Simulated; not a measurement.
Input:

Input:
```yaml
crystal:
  periodic: [false, false, false]
  atoms:
    - {symbol: C, position_ang: [0.00014390, 0.23292093, 0.95414752]}
    - {symbol: C, position_ang: [-0.00677631, 0.12813730, -0.56843158]}
    - {symbol: H, position_ang: [-0.88581386, -0.38453318, 1.31679559]}
    - {symbol: H, position_ang: [0.89203862, -0.38025316, 1.30849825]}
    - {symbol: H, position_ang: [-0.00444312, -0.90109188, -1.04388094]}
    - {symbol: H, position_ang: [-0.89440491, 0.63269467, -0.98413549]}
    - {symbol: H, position_ang: [0.87257584, 0.64051127, -0.99235903]}
basis:
  gaussian:
    orbitals: def2-TZVP
hamiltonian:
  xc: b3lyp
  dispersion: d3bj
total_charge: -1
relax: {f_tol: 0.002, max_steps: 150}
```

Which total energy does the run end on?

-79.17722 Eh (B3LYP-D3(BJ)/def2-TZVP). The basis has 92 functions.

It need not be the lowest isomer of its formula. Whether it binds its extra electron was not tested at this geometry.
